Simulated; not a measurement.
HLi, charge -1, doublet, at the geometry of the source list, not relaxed, with a bond much shorter than the equilibrium one of LiH (a state made from the parent by changing its charge; the spin is typed, not shown lowest) (a gas-phase anion, which may not be bound at this level).

Input for the program:
Input:
```yaml
crystal:
  periodic: [false, false, false]
  atoms:
    - {symbol: Li, position_ang: [0.38270000, 0.11610000, -0.55960000]}
    - {symbol: H, position_ang: [-0.38270000, -0.11610000, 0.55960000]}
basis:
  gaussian:
    orbitals: 6-31G*
hamiltonian:
  xc: cam_b3lyp
total_charge: -1
magnetization: {spin_polarized: true, initial_magnetization: 1}
accuracy: high
```

Task: Give the number of basis functions at the level CAM-B3LYP/6-31G* run with an electronic-structure code, with Cartesian d functions.

Result: 17

Task: Predict the <S^2> from CAM-B3LYP/6-31G*.

Result: 0.751

Task: Give the total energy at the level CAM-B3LYP/6-31G*.

Result: -8.0448 Eh

A gas-phase anion may not be bound at this level; its values then depend on the basis.
